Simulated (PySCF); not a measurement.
# ClH4PSi: core binding energies at several levels of theory, part 2 of 3

PySCF 2.14.0. Atoms count from 0.

## 6. X-ray photoelectron lines: PBE, X2C

What the job is given:

```
{"job": {"kind": "xps", "xc": "PBE"}, "charge": 0, "multiplicity": 1}
P     -0.143821    -1.289114    -1.810786
Si    -2.203127    -0.864354    -0.989599
Cl    -3.500842    -2.311877    -1.704339
H      0.076442    -2.372399    -0.904532
H      0.449065    -0.322324    -0.936045
H     -2.650655     0.466089    -1.490394
H     -2.275473    -0.887173     0.499270
```

With the program's defaults for keys left out, this is: delta-SCF UKS PBE, pcX-2 on the ionised atom, pcseg-1 elsewhere, spin-free X2C.

The program printed:

```text
ground state, core basis on atom 0 (P), 116 functions
  cycle   1  E = -1095.59165998  |g| = 2.59e-01
  cycle   2  E = -1095.56898428  |g| = 3.68e-01
  cycle   3  E = -1095.61264391  |g| = 4.69e-02
  cycle   4  E = -1095.61333679  |g| = 1.62e-02
  cycle   5  E = -1095.61341220  |g| = 3.69e-03
  cycle   6  E = -1095.61341618  |g| = 1.04e-03
  cycle   7  E = -1095.61341672  |g| = 1.51e-04
  E(ground) = -1095.61384162 Eh
hole in P 1s of atom 0
  cycle   1  E = -1015.57655724  |g| = 4.79e+00
  cycle   2  E = -1012.95138227  |g| = 2.97e+00
  cycle   3  E = -1008.57610728  |g| = 2.66e+00
  cycle   4  E = -1016.62068996  |g| = 3.82e-01
  cycle   5  E = -1016.50939156  |g| = 5.74e-01
  cycle   6  E = -1016.72621117  |g| = 5.72e-02
  cycle   7  E = -1016.72764426  |g| = 2.80e-02
  cycle   8  E = -1016.72813744  |g| = 5.72e-03
  cycle   9  E = -1016.72815792  |g| = 1.13e-03
  cycle  10  E = -1016.72815805  |g| = 2.48e-04
  E(ion) = -1016.72855486 Eh   <S^2> = 0.7514   hole on atom = 1.000   binding energy = 2146.578 eV
hole in P 2p of atom 0
  cycle   1  E = -1090.22465727  |g| = 1.37e+00
  cycle   2  E = -1087.85639653  |g| = 1.98e+00
  cycle   3  E = -1090.20256218  |g| = 6.94e-01
  cycle   4  E = -1090.60303646  |g| = 9.95e-02
  cycle   5  E = -1090.60476130  |g| = 7.02e-02
  cycle   6  E = -1090.60790877  |g| = 1.75e-02
  cycle   7  E = -1090.60812907  |g| = 4.02e-03
  cycle   8  E = -1090.60814085  |g| = 1.54e-03
  cycle   9  E = -1090.60814110  |g| = 5.16e-04
  cycle  10  E = -1090.60814156  |g| = 1.92e-04
  E(ion) = -1090.60850940 Eh   <S^2> = 0.7517   hole on atom = 1.002   binding energy = 136.202 eV
  2p3/2 = 135.974 eV   2p1/2 = 136.865 eV
ground state, core basis on atom 1 (Si), 116 functions
  cycle   1  E = -1095.58628299  |g| = 2.67e-01
  cycle   2  E = -1095.58617321  |g| = 4.85e-02
  cycle   3  E = -1095.58586554  |g| = 5.16e-02
  cycle   4  E = -1095.58654441  |g| = 9.51e-03
  cycle   5  E = -1095.58657304  |g| = 1.41e-03
  cycle   6  E = -1095.58657512  |g| = 2.06e-04
  E(ground) = -1095.58686221 Eh
hole in Si 1s of atom 1
  cycle   1  E = -1026.71286929  |g| = 4.42e+00
  cycle   2  E = -1025.96322400  |g| = 2.61e+00
  cycle   3  E = -1026.61132945  |g| = 1.25e+00
  cycle   4  E = -1027.61199232  |g| = 5.41e-01
  cycle   5  E = -1027.79934885  |g| = 1.20e-01
  cycle   6  E = -1027.80406829  |g| = 7.80e-02
  cycle   7  E = -1027.80856701  |g| = 1.50e-02
  cycle   8  E = -1027.80874674  |g| = 3.55e-03
  cycle   9  E = -1027.80875747  |g| = 1.13e-03
  cycle  10  E = -1027.80875653  |g| = 1.65e-04
  E(ion) = -1027.80907461 Eh   <S^2> = 0.7516   hole on atom = 1.000   binding energy = 1844.328 eV
hole in Si 2p of atom 1
  cycle   1  E = -1091.30073243  |g| = 1.23e+00
  cycle   2  E = -1090.55735143  |g| = 1.57e+00
  cycle   3  E = -1091.47704420  |g| = 4.66e-01
  cycle   4  E = -1091.62377331  |g| = 1.53e-01
  cycle   5  E = -1091.63800240  |g| = 4.77e-02
  cycle   6  E = -1091.63966400  |g| = 1.21e-02
  cycle   7  E = -1091.63976221  |g| = 2.75e-03
  cycle   8  E = -1091.63976882  |g| = 1.27e-03
  cycle   9  E = -1091.63976883  |g| = 1.25e-04
  E(ion) = -1091.64005235 Eh   <S^2> = 0.7521   hole on atom = 1.002   binding energy = 107.398 eV
  2p3/2 = 107.124 eV   2p1/2 = 107.752 eV
ground state, core basis on atom 2 (Cl), 116 functions
  cycle   1  E = -1095.70543573  |g| = 4.13e-01
  cycle   2  E = -1095.70542071  |g| = 5.28e-02
  cycle   3  E = -1095.70511083  |g| = 5.13e-02
  cycle   4  E = -1095.70581123  |g| = 1.14e-02
  cycle   5  E = -1095.70585136  |g| = 2.57e-03
  cycle   6  E = -1095.70585335  |g| = 3.34e-04
  E(ground) = -1095.70596766 Eh
hole in Cl 1s of atom 2
  cycle   1  E = -990.66306812  |g| = 5.56e+00
  cycle   2  E = -989.65434281  |g| = 2.64e+00
  cycle   3  E = -981.81452706  |g| = 2.70e+00
  cycle   4  E = -991.86522588  |g| = 2.71e-01
  cycle   5  E = -991.89353731  |g| = 2.11e-01
  cycle   6  E = -991.91956967  |g| = 6.17e-02
  cycle   7  E = -991.92189184  |g| = 1.47e-02
  cycle   8  E = -991.92204108  |g| = 3.16e-03
  cycle   9  E = -991.92205254  |g| = 1.01e-03
  cycle  10  E = -991.92205253  |g| = 2.55e-04
  E(ion) = -991.92217279 Eh   <S^2> = 0.7509   hole on atom = 1.000   binding energy = 2824.101 eV
hole in Cl 2p of atom 2
  cycle   1  E = -1087.68152218  |g| = 1.67e+00
  cycle   2  E = -1086.31580835  |g| = 1.77e+00
  cycle   3  E = -1087.81311510  |g| = 6.26e-01
  cycle   4  E = -1088.13306271  |g| = 1.46e-01
  cycle   5  E = -1088.14209564  |g| = 9.81e-02
  cycle   6  E = -1088.14809065  |g| = 1.42e-02
  cycle   7  E = -1088.14821765  |g| = 4.70e-03
  cycle   8  E = -1088.14823234  |g| = 1.13e-03
  cycle   9  E = -1088.14823209  |g| = 3.36e-04
  E(ion) = -1088.14829059 Eh   <S^2> = 0.7514   hole on atom = 1.001   binding energy = 205.655 eV
  2p3/2 = 204.983 eV   2p1/2 = 206.644 eV
```

Run time: 8.1 s. Hardware: 1 thread of Arm Neoverse V1, shared host; peak memory 0.43 GiB.

The holes in one table. −ε is the ground-state orbital energy:

```
       hole  stands for                   environment  ΔSCF (eV; 2p as the shell's mean)  −ε (eV)   ⟨S²⟩
  P1s on P0          P0  phosphorus bonded to Si, 2 H                            2146.58   2081.8  0.751
  P2p on P0          P0  phosphorus bonded to Si, 2 H                             136.27    123.2  0.752
Si1s on Si1         Si1  silicon bonded to Cl, P, 2 H                            1844.33   1784.8  0.752
Si2p on Si1         Si1  silicon bonded to Cl, P, 2 H                             107.33     95.3  0.752
Cl1s on Cl2         Cl2         chlorine bonded to Si                            2824.10   2748.4  0.751
Cl2p on Cl2         Cl2         chlorine bonded to Si                             205.54    190.2  0.751
```

With the spin-orbit splitting: P0 2p3/2 135.97, 2p1/2 136.87 eV; Si1 2p3/2 107.12, 2p1/2 107.75 eV; Cl2 2p3/2 204.98, 2p1/2 206.64 eV. The table gives each 2p level as the mean over the whole 2p shell (two parts 2p3/2, one part 2p1/2), which differs a little from the single hole in the log.

## 7. Core holes by ΔSCF: HF, X2C

Same as in step 6 but for these lines:

```diff
@@ -1,2 +1,2 @@
-{"job": {"kind": "xps", "xc": "PBE"}, "charge": 0, "multiplicity": 1}
+{"job": {"kind": "xps", "xc": "HF"}, "charge": 0, "multiplicity": 1}
 P     -0.143821    -1.289114    -1.810786
```

With the program's defaults for keys left out, this is: delta-SCF UKS HF, pcX-2 on the ionised atom, pcseg-1 elsewhere, spin-free X2C.

The program printed:

```text
ground state, core basis on atom 0 (P), 116 functions
  cycle   1  E = -1094.08244104  |g| = 3.32e-01
  cycle   2  E = -1094.12597534  |g| = 1.31e-01
  cycle   3  E = -1094.13196436  |g| = 3.31e-02
  cycle   4  E = -1094.13272169  |g| = 6.58e-03
  cycle   5  E = -1094.13275031  |g| = 1.83e-03
  cycle   6  E = -1094.13275340  |g| = 4.56e-04
  E(ground) = -1094.13275340 Eh
hole in P 1s of atom 0
  cycle   1  E = -1013.95787166  |g| = 4.68e+00
  cycle   2  E = -1014.95092825  |g| = 1.07e+00
  cycle   3  E = -1015.07195945  |g| = 1.02e-01
  cycle   4  E = -1015.07478720  |g| = 1.64e-02
  cycle   5  E = -1015.07493031  |g| = 4.40e-03
  cycle   6  E = -1015.07496334  |g| = 2.37e-03
  cycle   7  E = -1015.07497925  |g| = 1.25e-03
  cycle   8  E = -1015.07498495  |g| = 5.07e-04
  cycle   9  E = -1015.07498584  |g| = 1.46e-04
  E(ion) = -1015.07498584 Eh   <S^2> = 0.7552   hole on atom = 1.000   binding energy = 2151.271 eV
hole in P 2p of atom 0
  cycle   1  E = -1088.74269402  |g| = 1.34e+00
  cycle   2  E = -1089.07298999  |g| = 4.69e-01
  cycle   3  E = -1089.11517431  |g| = 2.61e-02
  cycle   4  E = -1089.11566371  |g| = 9.35e-03
  cycle   5  E = -1089.11577130  |g| = 4.72e-03
  cycle   6  E = -1089.11583535  |g| = 3.91e-03
  cycle   7  E = -1089.11582352  |g| = 2.29e-03
  cycle   8  E = -1089.11582629  |g| = 9.39e-04
  cycle   9  E = -1089.11582912  |g| = 4.11e-04
  E(ion) = -1089.11582912 Eh   <S^2> = 0.7604   hole on atom = 1.002   binding energy = 136.517 eV
  2p3/2 = 136.245 eV   2p1/2 = 137.097 eV
ground state, core basis on atom 1 (Si), 116 functions
  cycle   1  E = -1094.10675379  |g| = 7.32e-02
  cycle   2  E = -1094.10697346  |g| = 7.77e-03
  cycle   3  E = -1094.10698755  |g| = 2.27e-03
  cycle   4  E = -1094.10698951  |g| = 7.60e-04
  cycle   5  E = -1094.10698988  |g| = 1.50e-04
  E(ground) = -1094.10698988 Eh
hole in Si 1s of atom 1
  cycle   1  E = -1025.10631328  |g| = 4.32e+00
  cycle   2  E = -1026.01748900  |g| = 1.06e+00
  cycle   3  E = -1026.15789474  |g| = 1.42e-01
  cycle   4  E = -1026.16721986  |g| = 3.95e-02
  cycle   5  E = -1026.16819416  |g| = 6.77e-03
  cycle   6  E = -1026.16827933  |g| = 2.79e-03
  cycle   7  E = -1026.16829932  |g| = 1.51e-03
  cycle   8  E = -1026.16830671  |g| = 8.16e-04
  cycle   9  E = -1026.16830952  |g| = 3.23e-04
  E(ion) = -1026.16830952 Eh   <S^2> = 0.7557   hole on atom = 1.000   binding energy = 1848.706 eV
hole in Si 2p of atom 1
  cycle   1  E = -1089.82127932  |g| = 1.21e+00
  cycle   2  E = -1090.09013982  |g| = 4.58e-01
  cycle   3  E = -1090.14895492  |g| = 5.54e-02
  cycle   4  E = -1090.15101557  |g| = 1.92e-02
  cycle   5  E = -1090.15139514  |g| = 7.06e-03
  cycle   6  E = -1090.15152518  |g| = 3.44e-03
  cycle   7  E = -1090.15156188  |g| = 1.76e-03
  cycle   8  E = -1090.15157372  |g| = 7.00e-04
  cycle   9  E = -1090.15157555  |g| = 2.74e-04
  E(ion) = -1090.15157555 Eh   <S^2> = 0.7645   hole on atom = 1.002   binding energy = 107.632 eV
  2p3/2 = 107.414 eV   2p1/2 = 108.008 eV
ground state, core basis on atom 2 (Cl), 116 functions
  cycle   1  E = -1094.22151285  |g| = 1.15e-01
  cycle   2  E = -1094.22170616  |g| = 9.36e-03
  cycle   3  E = -1094.22171595  |g| = 2.31e-03
  cycle   4  E = -1094.22171731  |g| = 6.70e-04
  cycle   5  E = -1094.22171761  |g| = 2.18e-04
  E(ground) = -1094.22171761 Eh
hole in Cl 1s of atom 2
  cycle   1  E = -989.01545352  |g| = 5.42e+00
  cycle   2  E = -990.12053786  |g| = 1.14e+00
  cycle   3  E = -990.23367596  |g| = 1.01e-01
  cycle   4  E = -990.23546254  |g| = 1.18e-02
  cycle   5  E = -990.23552326  |g| = 2.92e-03
  cycle   6  E = -990.23553208  |g| = 1.06e-03
  cycle   7  E = -990.23553361  |g| = 3.69e-04
  E(ion) = -990.23553361 Eh   <S^2> = 0.7526   hole on atom = 1.000   binding energy = 2829.608 eV
hole in Cl 2p of atom 2
  cycle   1  E = -1086.19630008  |g| = 1.63e+00
  cycle   2  E = -1086.60262305  |g| = 5.54e-01
  cycle   3  E = -1086.64804504  |g| = 2.70e-02
  cycle   4  E = -1086.64850139  |g| = 8.48e-03
  cycle   5  E = -1086.64858604  |g| = 3.56e-03
  cycle   6  E = -1086.64860557  |g| = 1.22e-03
  cycle   7  E = -1086.64860784  |g| = 4.52e-04
  E(ion) = -1086.64860784 Eh   <S^2> = 0.7581   hole on atom = 1.001   binding energy = 206.075 eV
  2p3/2 = 205.521 eV   2p1/2 = 207.127 eV
```

It took 8.6 s on 1 thread of Arm Neoverse V1, shared host; peak memory 0.43 GiB.

The holes in one table. −ε is the ground-state orbital energy:

```
       hole  stands for                   environment  ΔSCF (eV; 2p as the shell's mean)  −ε (eV)   ⟨S²⟩
  P1s on P0          P0  phosphorus bonded to Si, 2 H                            2151.27   2181.7  0.755
  P2p on P0          P0  phosphorus bonded to Si, 2 H                             136.53    146.7  0.760
Si1s on Si1         Si1  silicon bonded to Cl, P, 2 H                            1848.71   1877.6  0.756
Si2p on Si1         Si1  silicon bonded to Cl, P, 2 H                             107.61    116.6  0.764
Cl1s on Cl2         Cl2         chlorine bonded to Si                            2829.61   2862.8  0.753
Cl2p on Cl2         Cl2         chlorine bonded to Si                             206.06    218.4  0.758
```

With the spin-orbit splitting: P0 2p3/2 136.25, 2p1/2 137.10 eV; Si1 2p3/2 107.41, 2p1/2 108.01 eV; Cl2 2p3/2 205.52, 2p1/2 207.13 eV. The table gives each 2p level as the mean over the whole 2p shell (two parts 2p3/2, one part 2p1/2), which differs a little from the single hole in the log.

## 8. Core-electron binding energies: SCAN, X2C

Same as in step 7 but for these lines:

```diff
@@ -1,2 +1,2 @@
-{"job": {"kind": "xps", "xc": "HF"}, "charge": 0, "multiplicity": 1}
+{"job": {"kind": "xps", "basis": "pcX-1"}, "charge": 0, "multiplicity": 1}
 P     -0.143821    -1.289114    -1.810786
```

Method: delta-SCF UKS SCAN, pcX-1 on the ionised atom, pcseg-1 elsewhere, spin-free X2C.

The program printed:

```text
ground state, core basis on atom 0 (P), 96 functions
  cycle   1  E = -1096.14946381  |g| = 2.49e-01
  cycle   2  E = -1096.13789953  |g| = 3.08e-01
  cycle   3  E = -1096.16924169  |g| = 3.29e-02
  cycle   4  E = -1096.16959813  |g| = 1.15e-02
  cycle   5  E = -1096.16964068  |g| = 2.74e-03
  cycle   6  E = -1096.16964673  |g| = 5.48e-04
  cycle   7  E = -1096.16964657  |g| = 1.12e-04
  E(ground) = -1096.19596069 Eh
hole in P 1s of atom 0
  cycle   1  E = -1015.99757631  |g| = 4.71e+00
  cycle   2  E = -1014.85474261  |g| = 2.46e+00
  cycle   3  E = -1013.15558358  |g| = 1.77e+00
  cycle   4  E = -1017.04901848  |g| = 3.65e-01
  cycle   5  E = -1017.05153408  |g| = 3.63e-01
  cycle   6  E = -1017.14284570  |g| = 5.09e-02
  cycle   7  E = -1017.14453327  |g| = 1.51e-02
  cycle   8  E = -1017.14467695  |g| = 3.55e-03
  cycle   9  E = -1017.14468439  |g| = 1.23e-03
  cycle  10  E = -1017.14468653  |g| = 3.40e-04
  E(ion) = -1017.17232251 Eh   <S^2> = 0.7520   hole on atom = 1.000   binding energy = 2150.343 eV
hole in P 2p of atom 0
  cycle   1  E = -1090.73273289  |g| = 1.38e+00
  cycle   2  E = -1090.58767716  |g| = 1.18e+00
  cycle   3  E = -1091.06633982  |g| = 2.67e-01
  cycle   4  E = -1091.11307019  |g| = 9.37e-02
  cycle   5  E = -1091.11804257  |g| = 3.63e-02
  cycle   6  E = -1091.11892283  |g| = 1.08e-02
  cycle   7  E = -1091.11900105  |g| = 3.13e-03
  cycle   8  E = -1091.11900873  |g| = 8.14e-04
  cycle   9  E = -1091.11901001  |g| = 4.34e-04
  E(ion) = -1091.15628905 Eh   <S^2> = 0.7534   hole on atom = 1.002   binding energy = 137.136 eV
  2p3/2 = 136.910 eV   2p1/2 = 137.797 eV
ground state, core basis on atom 1 (Si), 96 functions
  cycle   1  E = -1096.14959946  |g| = 1.87e-01
  cycle   2  E = -1096.14917692  |g| = 6.25e-02
  cycle   3  E = -1096.14938890  |g| = 5.41e-02
  cycle   4  E = -1096.15054982  |g| = 7.07e-03
  cycle   5  E = -1096.15055838  |g| = 1.56e-03
  cycle   6  E = -1096.15056083  |g| = 1.98e-04
  E(ground) = -1096.16564440 Eh
hole in Si 1s of atom 1
  cycle   1  E = -1027.17287176  |g| = 4.35e+00
  cycle   2  E = -1026.97570086  |g| = 2.24e+00
  cycle   3  E = -1027.49218854  |g| = 1.00e+00
  cycle   4  E = -1028.15000167  |g| = 3.50e-01
  cycle   5  E = -1028.23493213  |g| = 6.31e-02
  cycle   6  E = -1028.23676206  |g| = 3.32e-02
  cycle   7  E = -1028.23759850  |g| = 7.06e-03
  cycle   8  E = -1028.23763663  |g| = 2.25e-03
  cycle   9  E = -1028.23764002  |g| = 8.61e-04
  cycle  10  E = -1028.23764048  |g| = 2.42e-04
  E(ion) = -1028.25926547 Eh   <S^2> = 0.7526   hole on atom = 1.000   binding energy = 1847.827 eV
hole in Si 2p of atom 1
  cycle   1  E = -1091.82987461  |g| = 1.23e+00
  cycle   2  E = -1091.43701549  |g| = 1.27e+00
  cycle   3  E = -1092.04579356  |g| = 3.89e-01
  cycle   4  E = -1092.15210282  |g| = 1.00e-01
  cycle   5  E = -1092.15871120  |g| = 2.54e-02
  cycle   6  E = -1092.15917524  |g| = 7.58e-03
  cycle   7  E = -1092.15921844  |g| = 1.87e-03
  cycle   8  E = -1092.15921956  |g| = 8.07e-04
  cycle   9  E = -1092.15922132  |g| = 1.88e-04
  E(ion) = -1092.18398499 Eh   <S^2> = 0.7520   hole on atom = 1.002   binding energy = 108.346 eV
  2p3/2 = 108.076 eV   2p1/2 = 108.701 eV
ground state, core basis on atom 2 (Cl), 96 functions
  cycle   1  E = -1096.23477953  |g| = 3.14e-01
  cycle   2  E = -1096.23456249  |g| = 5.22e-02
  cycle   3  E = -1096.23401988  |g| = 6.55e-02
  cycle   4  E = -1096.23543226  |g| = 6.08e-03
  cycle   5  E = -1096.23543706  |g| = 1.67e-03
  cycle   6  E = -1096.23543659  |g| = 2.13e-04
  E(ground) = -1096.27650642 Eh
hole in Cl 1s of atom 2
  cycle   1  E = -991.03250722  |g| = 5.47e+00
  cycle   2  E = -991.68554806  |g| = 2.05e+00
  cycle   3  E = -992.13120221  |g| = 5.77e-01
  cycle   4  E = -992.25824886  |g| = 1.62e-01
  cycle   5  E = -992.27376246  |g| = 5.20e-02
  cycle   6  E = -992.27538722  |g| = 2.41e-02
  cycle   7  E = -992.27578470  |g| = 6.45e-03
  cycle   8  E = -992.27581466  |g| = 1.45e-03
  cycle   9  E = -992.27581552  |g| = 2.86e-04
  E(ion) = -992.32500956 Eh   <S^2> = 0.7521   hole on atom = 1.000   binding energy = 2828.664 eV
hole in Cl 2p of atom 2
  cycle   1  E = -1088.16736860  |g| = 1.70e+00
  cycle   2  E = -1088.28908055  |g| = 1.15e+00
  cycle   3  E = -1088.61190554  |g| = 1.53e-01
  cycle   4  E = -1088.62243965  |g| = 8.72e-02
  cycle   5  E = -1088.62849715  |g| = 2.28e-02
  cycle   6  E = -1088.62885697  |g| = 5.09e-03
  cycle   7  E = -1088.62887526  |g| = 1.60e-03
  cycle   8  E = -1088.62887595  |g| = 3.26e-04
  E(ion) = -1088.67853730 Eh   <S^2> = 0.7515   hole on atom = 1.001   binding energy = 206.751 eV
  2p3/2 = 206.156 eV   2p1/2 = 207.798 eV
```

Wall time 9.4 s (1 thread of Arm Neoverse V1, shared host); peak memory 0.43 GiB.

The holes in one table. −ε is the ground-state orbital energy:

```
       hole  stands for                   environment  ΔSCF (eV; 2p as the shell's mean)  −ε (eV)   ⟨S²⟩
  P1s on P0          P0  phosphorus bonded to Si, 2 H                            2150.34   2093.1  0.752
  P2p on P0          P0  phosphorus bonded to Si, 2 H                             137.21    126.1  0.753
Si1s on Si1         Si1  silicon bonded to Cl, P, 2 H                            1847.83   1794.8  0.753
Si2p on Si1         Si1  silicon bonded to Cl, P, 2 H                             108.28     97.6  0.752
Cl1s on Cl2         Cl2         chlorine bonded to Si                            2828.66   2763.8  0.752
Cl2p on Cl2         Cl2         chlorine bonded to Si                             206.70    193.5  0.751
```

With the spin-orbit splitting: P0 2p3/2 136.91, 2p1/2 137.80 eV; Si1 2p3/2 108.08, 2p1/2 108.70 eV; Cl2 2p3/2 206.16, 2p1/2 207.80 eV. The table gives each 2p level as the mean over the whole 2p shell (two parts 2p3/2, one part 2p1/2), which differs a little from the single hole in the log.

(Part 2 of 3 ends here.)
